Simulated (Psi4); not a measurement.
**CAM-B3LYP/def2-SVP (ints tolerance 1e-06, sweep point 3) run of SiH3F (SMILES F[SiH3])**

What is the vertical singlet–triplet gap of SiH3F at CAM-B3LYP/def2-SVP (ints tolerance 1e-06, sweep point 3)? Input form: a Python script.

The calculation is run with Psi4 1.11.

4 further runs of the same task are left out: 4 set aside as unsound or not needed.

### 1 The system as given

SiH3F: 5 atoms, total charge 0, spin state singlet. SMILES: `F[SiH3]`. The shape is that of a PBE0-D4/def2-TZVP optimisation.

Bond lengths: F1–Si2 1.600 Å, Si2–H3 1.482 Å, Si2–H4 1.482 Å, Si2–H5 1.482 Å. Angles: F1–Si2–H3 108.3°, F1–Si2–H4 108.3°, F1–Si2–H5 108.3°, H3–Si2–H4 110.6°, H3–Si2–H5 110.6°, H4–Si2–H5 110.6°.

### 2 The energy at CAM-B3LYP/def2-SVP (ints tolerance 1e-06, sweep point 3)

fh3si.py

```python
import psi4

psi4.set_memory('1600 MB')
psi4.set_num_threads(1)
psi4.core.set_output_file('psi4.out', False)

molecule = psi4.geometry("""
0 1
F     -1.274600     0.162800     0.858000
Si     0.043300    -0.019300    -0.030700
H     -0.367800    -0.192600    -1.443700
H      0.768600    -1.217900     0.451600
H      0.880500     1.193400     0.123400
symmetry c1
""")

options = {'basis': 'def2-SVP', 'puream': True, 'scf_type': 'direct', 'dft_radial_points': 99, 'dft_spherical_points': 590, 'ints_tolerance': 1e-06, 'maxiter': 60}
psi4.set_options(options)

e_tot, wfn = psi4.energy("cam-b3lyp", molecule=molecule, return_wfn=True)
print('E =', round(e_tot, 9))
for k, v in sorted(psi4.core.scalar_variables().items()):
    print(f'{k:45s} {v:18.10f}')
```

Launch:

```bash
python fh3si.py
```

psi4.out, shortened:

```text
[...]
  Running in c1 symmetry.
[...]
  Nuclear repulsion =   63.042807224251995
[...]
  Multiplicity = 1
[...]
  Nalpha       = 13
  Nbeta        = 13
[...]
    Number of basis functions: 47
[...]
   @DF-RKS iter   1:  -390.94551180374987   -4.53255e-01   7.27338e-03 ADIIS/DIIS
[...]
   @RKS iter   9:  -390.98588187073443   -5.96509e-09   2.92082e-07 DIIS
[...]
    Orbital Energies [Eh]
    ---------------------
    Doubly Occupied:
       1A    -66.230144     2A    -24.745723     3A     -5.397953
       4A     -3.762645     5A     -3.758767     6A     -3.758767
       7A     -1.239642     8A     -0.638372     9A     -0.520714
      10A     -0.515105    11A     -0.515103    12A     -0.408163
      13A     -0.408149
[...]
  @RKS Final Energy:  -390.98588187073443
   => Energetics <=
    Nuclear Repulsion Energy =             63.0428072242519946
    One-Electron Energy =                -667.4133372544894200
    Two-Electron Energy =                 237.8247203935729033
    DFT Exchange-Correlation Energy =     -24.4400722340698699
    Empirical Dispersion Energy =           0.0000000000000000
    VV10 Nonlocal Energy =                  0.0000000000000000
    Total Energy =                       -390.9858818707344312
[...]
 Multipole Moments:
 ------------------------------------------------------------------------------------
     Multipole            Electronic (a.u.)      Nuclear  (a.u.)        Total (a.u.)
 ------------------------------------------------------------------------------------
 L = 1.  Multiply by 2.5417464519 to convert [e a0] to [Debye]
 Dipole X            :         -2.7965907            3.2256518            0.4290611
 Dipole Y            :          0.3865698           -0.4457978           -0.0592280
 Dipole Z            :          1.8860854           -2.1753133           -0.2892279
 Magnitude           :                                                    0.5208207
[...]
```

Standard output:

```text
E = -390.985881871
CURRENT ENERGY                                   -390.9858818707
CURRENT REFERENCE ENERGY                         -390.9858818707
DD SOLVATION ENERGY                                 0.0000000000
DFT FUNCTIONAL TOTAL ENERGY                      -390.9858818707
DFT TOTAL ENERGY                                 -390.9858818707
DFT VV10 ENERGY                                     0.0000000000
DFT XC ENERGY                                     -24.4400722341
GRID ELECTRONS ALPHA                               12.9999998804
GRID ELECTRONS BETA                                12.9999998804
GRID ELECTRONS TOTAL                               25.9999997608
NUCLEAR REPULSION ENERGY                           63.0428072243
ONE-ELECTRON ENERGY                              -667.4133372545
PCM POLARIZATION ENERGY                             0.0000000000
PE ENERGY                                           0.0000000000
SCF ITERATION ENERGY                             -390.9858818707
SCF ITERATIONS                                      9.0000000000
SCF TOTAL ENERGY                                 -390.9858818707
TWO-ELECTRON ENERGY                               237.8247203936
XC GRID RADIAL POINTS                              99.0000000000
XC GRID SPHERICAL POINTS                          590.0000000000
XC GRID TOTAL POINTS                           280117.0000000000
```

Wall time 11 s (1 thread of Intel Xeon Platinum 8488C (Sapphire Rapids), shared host); peak memory 0.58 GiB.

### 3 The triplet, same level

run.py

```python
import psi4

psi4.set_memory('1600 MB')
psi4.set_num_threads(1)
psi4.set_output_file('psi4.out', False)

molecule = psi4.geometry("""
0 3
F     -1.274600     0.162800     0.858000
Si     0.043300    -0.019300    -0.030700
H     -0.367800    -0.192600    -1.443700
H      0.768600    -1.217900     0.451600
H      0.880500     1.193400     0.123400
symmetry c1
""")

options = {'reference': 'uks', 'puream': True, 'scf_type': 'direct', 'dft_radial_points': 99, 'dft_spherical_points': 590, 'ints_tolerance': 1e-06, 'maxiter': 150}
psi4.set_options(options)

E, wfn = psi4.energy('cam-b3lyp/def2-SVP', return_wfn=True)
print(f'cam-b3lyp/def2-SVP energy: {E:.10f} Eh')
```

Launch:

```bash
python run.py
```

psi4.out, shortened:

```text
[...]
  Running in c1 symmetry.
[...]
  Nuclear repulsion =   63.042807224251995
[...]
  Multiplicity = 3
[...]
  Nalpha       = 14
  Nbeta        = 12
[...]
    Number of basis functions: 47
[...]
   @DF-UKS iter   1:  -390.63085541717209   -1.38599e-01   7.57536e-03 DIIS/ADIIS
[...]
   @UKS iter  24:  -390.68631038682321   -8.01259e-09   3.90745e-07 DIIS
[...]
   @S^2 Observed:                2.006064239E+00
[...]
    Orbital Energies [Eh]
    ---------------------
    Alpha Occupied:
       1A    -66.241911     2A    -24.775679     3A     -5.407924
       4A     -3.774665     5A     -3.769783     6A     -3.767783
       7A     -1.266650     8A     -0.683010     9A     -0.572422
      10A     -0.548899    11A     -0.534979    12A     -0.479320
      13A     -0.429242    14A     -0.117119
    Alpha Virtual:
      15A      0.086891    16A      0.099607    17A      0.118705
      18A      0.213843    19A      0.311717    20A      0.340790
      21A      0.466953    22A      0.483114    23A      0.487632
      24A      0.528486    25A      0.537607    26A      0.580982
[...]
  @UKS Final Energy:  -390.68631038682321
   => Energetics <=
    Nuclear Repulsion Energy =             63.0428072242519946
    One-Electron Energy =                -666.7594639588257905
    Two-Electron Energy =                 237.3995578244552007
    DFT Exchange-Correlation Energy =     -24.3692114767046100
    Empirical Dispersion Energy =           0.0000000000000000
    VV10 Nonlocal Energy =                  0.0000000000000000
    Total Energy =                       -390.6863103868232088
[...]
 Multipole Moments:
 ------------------------------------------------------------------------------------
     Multipole            Electronic (a.u.)      Nuclear  (a.u.)        Total (a.u.)
 ------------------------------------------------------------------------------------
 L = 1.  Multiply by 2.5417464519 to convert [e a0] to [Debye]
 Dipole X            :         -3.1602552            3.2256518            0.0653966
 Dipole Y            :          0.3572124           -0.4457978           -0.0885853
 Dipole Z            :          1.5552253           -2.1753133           -0.6200880
 Magnitude           :                                                    0.6297882
[...]
```

Standard output:

```text
cam-b3lyp/def2-SVP energy: -390.6863103868 Eh
```

Run time: 24 s. Hardware: 1 thread of Intel Xeon Platinum 8488C (Sapphire Rapids), shared host; peak memory 0.58 GiB.

### 4 Results

At CAM-B3LYP/def2-SVP (ints tolerance 1e-06, sweep point 3):

```
                                        quantity          value
                           singlet: total energy  -390.98588 Eh
                          singlet: dipole moment         1.32 D
                            singlet: HOMO energy      -11.11 eV
                            singlet: LUMO energy        1.55 eV
                          singlet: HOMO–LUMO gap       12.66 eV
                           triplet: total energy  -390.68631 Eh
                          triplet: dipole moment         1.60 D
     triplet: HOMO energy (highest over α and β)       -3.19 eV
                                   triplet: ⟨S²⟩          2.006
vertical energy of the triplet above the singlet       8.152 eV
```

In words: At this shape the triplet lies 8.15 eV (188 kcal/mol) above the singlet.
